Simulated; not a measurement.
C6H10 can be A, `CC1CC=CC1`, or B, `C=CC(=C)CC`.

Computed with an electronic-structure code on PBE0-D4/def2-TZVP structures; ΔE is electronic, products minus reactants. CCSD(T)/CBS adds triple-zeta CCSD(T) − MP2 to the extrapolated MP2 energy (def2 sets, frozen cores). Functionals use def2-TZVPP. B3LYP here is the variant with VWN-RPA as its local correlation; programs differ in this. Each species was taken in one conformer, which may not be the lowest.

(1) Which is lower in electronic energy at CCSD(T)/CBS, and by how much? (Best estimate.)

(2) Give E(B) − E(A) in kcal/mol with BLYP-D4, CCSD(T)/def2-SVP, B3LYP, r2SCAN-D4, LDA (SPW92), CCSD/def2-TZVPP, MP2/def2-TZVPP. (Estimate.)

(3) Does the order hold for the free energy at 298.15 K (harmonic terms from PBE0-D4)? (Estimate.)

Largest T1 diagnostic: 0.010.

Answers

(1) The program gave: A, by 13.6 kcal/mol.

(2) The program gave: BLYP-D4 7.0, CCSD(T)/def2-SVP 15.2, B3LYP 9.7, r2SCAN-D4 13.2, LDA (SPW92) 19.0, CCSD/def2-TZVPP 14.5, MP2/def2-TZVPP 15.7. None reverses the order clearly.

(3) Computed: Yes: G(B) − G(A) = +11.2 kcal/mol, for one conformer each.

At CCSD(T), def2-SVP lies +1.5 kcal/mol from the extrapolated value and def2-TZVPP +0.2 kcal/mol. From BLYP to BHLYP (50 % exact exchange), in def2-TZVPP and without D4, E(B) − E(A) moves by +6.3 kcal/mol.

Wall-clock times of runs on species here (16 atoms): CCSD(T)/def2-SVP single point (2 runs), 1.5 to 2.5 s each; PBE0-D4/def2-TZVP vibrational analysis (2 runs), 90 s to 2.9 min each. They ran on one NVIDIA H100 GPU, with 2 threads of AMD EPYC 7R13. The hosts and some GPUs were shared with other jobs. The program was a development build.
